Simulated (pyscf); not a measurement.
[B=O]• (SMILES [B]=O) + H₂ (SMILES [H][H]) → HB=O (SMILES B=O) + H• (SMILES [H]), a hydrogen abstraction (doublet surface; H–H broken, B–H formed). PySCF, gas phase, ωB97X-D3(BJ)/def2-SVP geometries. Energies in kcal/mol from the separated reactants.

Small-basis levels: PySCF, no dispersion term, spherical d functions. GFN2-xTB: tblite, in its spin-polarised form for open shells. Open shells are spin-unrestricted. 

| level | barrier | reaction energy |
|---|---|---|
| SVWN5/6-31G* | -5.7 | -10.7 |
| BP86/6-31G* | 1.1 | -5.2 |
| B3LYP/STO-3G | 3.9 | +0.1 |
| B3LYP/3-21G | -0.1 | -10.0 |
| B3LYP/6-31G* | 2.7 | -7.9 |
| B3LYP/def2-SVP | 1.8 | -8.8 |
| GFN2-xTB | -2.7 | -24.6 |
| ωB97M-D3(BJ)/def2-TZVP | 4.1 | -10.3 |

Against the last row the barrier runs from -9.8 (SVWN5/6-31G*) to -0.2 kcal/mol (B3LYP/STO-3G). At SVWN5/6-31G*, B3LYP/3-21G and GFN2-xTB this geometry lies under one side, so the entry may be no barrier of that level: it is a single point on another level's saddle. ωB97M-D3(BJ)/def2-TZVP has limits of its own. This is the saddle that the search found; another between the same sides may lie lower. The angle at the transferred H is 178°.
